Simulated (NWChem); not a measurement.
# C2F2N (SMILES N#C[C](F)F) at 3 levels

Wanted: a comparison of 3 runs (UHF/STO-3G, UHF/3-21G, UB3LYP/6-31G*) of C2F2N. 

Program for the calculation: NWChem 7.3.0.

**1. Starting point**

C2F2N: 5 atoms, total charge 0, spin state doublet. As SMILES, `N#C[C](F)F`. The coordinates come from a GFN2-xTB relaxation.

Bond lengths: N1–C2 1.159 Å, C2–C3 1.366 Å, C3–F4 1.319 Å, C3–F5 1.319 Å. Angles: N1–C2–C3 179.8°, C2–C3–F4 123.9°, C2–C3–F5 123.8°, F4–C3–F5 112.4°.

**2. Energy and gradient at UHF/STO-3G (run 1)**

The input, c2f2n.nw:

```
echo
START c2f2n
TITLE "C2F2N"
memory stack 880 mb heap 220 mb global 1100 mb
GEOMETRY units angstrom noautosym nocenter noautoz
 N     0.896410   -0.882410    1.606550
 C     0.387400   -0.383440    0.692790
 C    -0.211830    0.208470   -0.382750
 F    -1.108750   -0.386750   -1.144440
 F     0.036780    1.444120   -0.772140
END
BASIS spherical bse
 N library STO-3G
 C library STO-3G
 F library STO-3G
END
SCF
 doublet
 uhf
 thresh 1e-08
 maxiter 80
 print medium
END
TASK scf gradient
```

Launch:

```bash
$ nwchem c2f2n.nw > c2f2n.out
```

The log of the run:

```text
[...]
  functions       =    25
[...]
  wavefunction    = UHF
[...]
         Total SCF energy =   -324.553933350194
      One electron energy =   -744.987696068792
      Two electron energy =    272.100231046146
 Nuclear repulsion energy =    148.333531672451
                       Sz =      0.5000
                 Sz(Sz+1) =      0.7500
                      S^2 =      1.0344
[...]
                         UHF ENERGY GRADIENTS
    atom               coordinates                        gradient
                 x          y          z           x          y          z
   1 N       1.693969  -1.667513   3.035939   -0.046871   0.046031  -0.083999
   2 C       0.732080  -0.724597   1.309183    0.026142  -0.025479   0.046640
   3 C      -0.400301   0.393951  -0.723293    0.004999  -0.005652   0.009698
   4 F      -2.095234  -0.730852  -2.162678    0.027404   0.023676   0.020238
   5 F       0.069504   2.728991  -1.459133   -0.011675  -0.038575   0.007422
[...]
```

It took 3.3 s on 1 thread of Intel Xeon Platinum 8375C at 2.90GHz (Ice Lake), shared host; peak memory 0.1 GiB.

**3. Energy and gradient at UHF/3-21G (run 2)**

The input, input.nw:

```
echo
start input
title "C2F2N gradient"
memory 2200 mb

geometry units atomic noautosym nocenter noautoz
   N   1.69396940 -1.66751323  3.03593951
   C   0.73207990 -0.72459659  1.30918336
   C  -0.40030068  0.39395121 -0.72329267
   F  -2.09523384 -0.73085158 -2.16267817
   F   0.06950413  2.72899129 -1.45913313
end

basis spherical bse
   * library 3-21G
end

scf
   nopen 1
   uhf
   thresh 1e-08
   maxiter 80
end

task scf gradient
```

Launch:

```bash
$ nwchem input.nw > input.out
```

The log of the run:

```text
[...]
  functions       =    45
[...]
  wavefunction    = UHF
[...]
         Total SCF energy =   -327.190621459031
      One electron energy =   -745.214725015769
      Two electron energy =    269.690582681588
 Nuclear repulsion energy =    148.333520875150
                       Sz =      0.5000
                 Sz(Sz+1) =      0.7500
                      S^2 =      0.9828
[...]
                         UHF ENERGY GRADIENTS
    atom               coordinates                        gradient
                 x          y          z           x          y          z
   1 N       1.693969  -1.667513   3.035940   -0.009974   0.009858  -0.017711
   2 C       0.732080  -0.724597   1.309183    0.013577  -0.013347   0.023943
   3 C      -0.400301   0.393951  -0.723293   -0.009487   0.008816  -0.016425
   4 F      -2.095234  -0.730852  -2.162678    0.010047   0.008627   0.007441
   5 F       0.069504   2.728991  -1.459133   -0.004162  -0.013955   0.002751
[...]
```

Run time: 4.8 s. Hardware: 1 thread of Intel Xeon Platinum 8375C at 2.90GHz (Ice Lake), shared host; peak memory 0.1 GiB.

**4. Energy and gradient at UB3LYP/6-31G(d) (Cartesian functions) (run 3)**

The input, a.xyz:

```xyz
5
C2F2N
N      0.896410    -0.882410     1.606550
C      0.387400    -0.383440     0.692790
C     -0.211830     0.208470    -0.382750
F     -1.108750    -0.386750    -1.144440
F      0.036780     1.444120    -0.772140
```

The input, run.py:

```python
from ase.io import read
from ase.calculators.nwchem import NWChem

system = read('a.xyz')

calc = NWChem(
    label='a',
    theory='dft',
    memory='2200 mb',
    basis='6-31G*',
    dft={'xc': 'b3lyp', 'mult': '2', 'grid': 'xfine', 'convergence': 'energy 1e-08', 'iterations': '100', 'mulliken': None, 'print': 'low'},
)
system.calc = calc

forces = system.get_forces()
print("Total energy (eV):", round(system.get_potential_energy(), 6))
print("forces (eV/A):")
for s, f in zip(system.symbols, forces):
    print(f"{s:2s} {f[0]:10.5f} {f[1]:10.5f} {f[2]:10.5f}")
```

Launch:

```bash
$ export ASE_NWCHEM_COMMAND="nwchem PREFIX.nwi > PREFIX.nwo"
$ python run.py
```

The log of the run:

```text
Total energy (eV): -8994.547724
forces (eV/A):
N     0.93629   -0.92112    1.67291
C    -0.75369    0.73688   -1.33569
C    -0.33537    0.35538   -0.61799
F     0.01795   -0.17669    0.12017
F     0.13483    0.00555    0.16059
```

The calculator wrote a.nwi:

```
title "a"

permanent_dir a

scratch_dir a

start a

geometry units angstrom nocenter noautosym noautoz
  N  8.9641000000000004e-01 -8.8241000000000003e-01 1.6065499999999999e+00
  C  3.8740000000000002e-01 -3.8344000000000000e-01 6.9279000000000002e-01
  C  -2.1182999999999999e-01 2.0846999999999999e-01 -3.8274999999999998e-01
  F  -1.1087499999999999e+00 -3.8674999999999998e-01 -1.1444399999999999e+00
  F  3.6780000000000000e-02 1.4441200000000001e+00 -7.7214000000000005e-01
end

memory 2200 mb

basis noprint
   * library 6-31G*
end

dft
  xc b3lyp
  mult 2
  grid xfine
  convergence energy 1e-08
  iterations 100
  mulliken
  print low
end

task dft gradient
```

a.nwo:

```text
Northwest Computational Chemistry Package (NWChem) 7.3.0
             --------------------------------------------------------

           Job information
           ---------------

    nwchem branch   = 7.3.0
    use scalapack   = T
    input           = a.nwi
    prefix          = a.
    data base       = a/a.db
    status          = startup
    nproc           =        1

           Memory information
           ------------------

    heap     =     72089598 doubles =      550.0 Mbytes
    stack    =     72089595 doubles =      550.0 Mbytes
    global   =    144179200 doubles =     1100.0 Mbytes (distinct from heap & stack)
    total    =    288358393 doubles =     2200.0 Mbytes
    verify   = yes
    hardfail = no

[... 37 lines left out ...]
            Nuclear Dipole moment (a.u.)
[... 78 lines left out ...]
   convergence    iter        energy       DeltaE   RMS-Dens  Diis-err    time
[... 13 lines left out ...]
         Total DFT energy =     -330.543534813658
      One electron energy =     -748.440199676053
           Coulomb energy =      308.159926667171
    Exchange-Corr. energy =      -38.596793477226
 Nuclear repulsion energy =      148.333531672451
[... 53 lines left out ...]
     --------------------------
     Expectation value of S2:
     --------------------------
      <S2> =      0.7638 (Exact =     0.7500)

                         DFT ENERGY GRADIENTS

    atom               coordinates                        gradient
                 x          y          z           x          y          z
   1 N       1.693969  -1.667513   3.035939   -0.018208   0.017913  -0.032533
   2 C       0.732080  -0.724597   1.309183    0.014657  -0.014330   0.025975
   3 C      -0.400301   0.393951  -0.723293    0.006522  -0.006911   0.012018
   4 F      -2.095234  -0.730852  -2.162678   -0.000349   0.003436  -0.002337
   5 F       0.069504   2.728991  -1.459133   -0.002622  -0.000108  -0.003123

 Task  times  cpu:       63.1s     wall:       63.1s
 Total times  cpu:       63.1s     wall:       63.1s
```

Run time: 65 s. Hardware: 1 thread of Intel Xeon Platinum 8375C at 2.90GHz (Ice Lake), shared host; peak memory 0.13 GiB.

**5. The series**

```csv
run,level,Cartesian functions,iteration cap,energy (Eh),dipole moment (D),HOMO energy (eV),LUMO energy (eV),wall time
1,UHF/STO-3G,no,80,-324.553933,1.43,-8.39,5.68,3.3 s
2,UHF/3-21G,no,80,-327.190621,0.84,-11.18,1.99,4.8 s
3,UB3LYP/6-31G* (Cartesian functions),yes,100,-330.543535,–,–,–,65 s
```

**6. Summary of results**

| quantity | value |
| --- | --- |
| run 3: total energy | -330.54353 Eh |
| run 3: ⟨S²⟩ | 0.764 |
| run 3: largest force on an atom | 2.127 eV/Å |

**Reading.** In run 1 the basis is minimal, so the values are rough. Spin contamination of the reference: run 1 ⟨S²⟩ = 1.03, run 2 ⟨S²⟩ = 0.98. All runs together took 73 s, the longest 65 s.
